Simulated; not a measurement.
Consider the substitution at a C–S bond: `CC(F)S` + CH₃SH → `CSC(C)F` + H₂S.

Calculated with an electronic-structure code (gas phase, PBE0-D4/def2-TZVP geometries, no zero-point term in ΔE). CCSD(T)/CBS adds triple-zeta CCSD(T) − MP2 to the extrapolated MP2 energy (def2 sets, frozen cores). This one scheme is used for every species. Functionals use def2-TZVPP. Each species was taken in one conformer, which may not be the lowest.

`CC(F)S`:

Z-matrix (Å, degrees):
```
C
C 1 1.506
H 1 1.090 2 110.4
H 1 1.092 2 110.3 3 120.3
H 1 1.092 2 109.7 3 -120.3
F 2 1.384 1 108.6 3 176.4
S 2 1.800 1 114.3 3 -59.2
H 2 1.094 1 111.4 3 58.9
H 7 1.344 2 96.1 1 -45.3
```

CH₃SH:

Z-matrix (Å, degrees):
```
C
S 1 1.806
H 1 1.089 2 111.5
H 1 1.089 2 111.5 3 -123.8
H 1 1.090 2 106.2 3 118.1
H 2 1.342 1 97.1 3 61.9
```

`CSC(C)F`:

```xyz
12

C    -0.281   -0.255    1.778
S     1.255   -0.431    0.858
C     0.839    0.368   -0.695
C    -0.396   -0.148   -1.387
F     0.697    1.739   -0.523
H    -0.610    0.784    1.780
H    -1.069   -0.904    1.395
H    -0.054   -0.549    2.803
H     1.730    0.213   -1.312
H    -1.284    0.023   -0.778
H    -0.300   -1.217   -1.582
H    -0.529    0.376   -2.336
```

H₂S:

Z-matrix (Å, degrees):
```
S
H 1 1.341
H 1 1.341 2 92.3
```

Problem. Is it downhill or uphill in electronic energy at CCSD(T)/CBS, and by how much? (Best estimate.)

Solution. The program gave: Downhill: ΔE = -0.11 eV.

Problem. What do these levels give: r2SCAN-D4, B2PLYP, PBE, PBE0, CCSD(T)/def2-TZVPP, CCSD/CBS(def2)? (Best estimate.)

Solution. The program gave: r2SCAN-D4 -0.10, B2PLYP -0.07, PBE -0.06, PBE0 -0.06, CCSD(T)/def2-TZVPP -0.10, CCSD/CBS(def2) -0.09 eV.

Largest T1 diagnostic among the species: 0.011.

In def2-TZVPP, CCSD(T) changes the Hartree–Fock value by −0.07 eV (the triples alone add −0.01 eV) and MP2 changes it by −0.08 eV. The D4 term adds −0.05 eV with B3LYP and −0.03 eV with PBE0; it sums over pairs of atoms, weighted by their polarisabilities, and B3LYP, whose exchange is more repulsive, gets the larger term.

B3LYP here is the variant with VWN-RPA as its local correlation; programs differ in this.

Wall-clock times of runs on species here (3 to 12 atoms): PBE0-D4/def2-TZVPP single point (4 runs), 0.25 to 7 s each; r2SCAN-D4/def2-TZVPP single point (4 runs), 0.45 to 10 s each; PBE0-D4/def2-TZVP vibrational analysis (3 runs), 2.9 s to 4.3 min each; PBE0-D4/def2-TZVP relaxation (4 runs), 0.6 to 48 s each; CCSD(T)/def2-TZVPP single point (4 runs), 0.3 s to 2.6 min each. They ran on 2 to 4 threads of various Arm Neoverse and Intel Xeon processors (where recorded). Some hosts were shared with other jobs. The program was a development build.
